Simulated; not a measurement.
**How the LO phonon frequency at X of rock-salt YN moves with the method**

No measured frequency is used here.

```csv
level (code),value (cm⁻¹),cell (Å³/atom)
LDA,436,14.50
PBE,437,14.76
r²SCAN,456,14.67
PBE0,[?],14.55
Hartree–Fock,512,15.27
```

Q: Fill in the missing entries.

A: 
- PBE0, value (cm⁻¹): 463

Values are at the level's own relaxed cell; LDA at the measured cell. Cutoffs and k meshes differ between the levels. The program's density-functional and Hartree–Fock values are scalar-relativistic unless marked +SOC, with PAW data made under PBE.
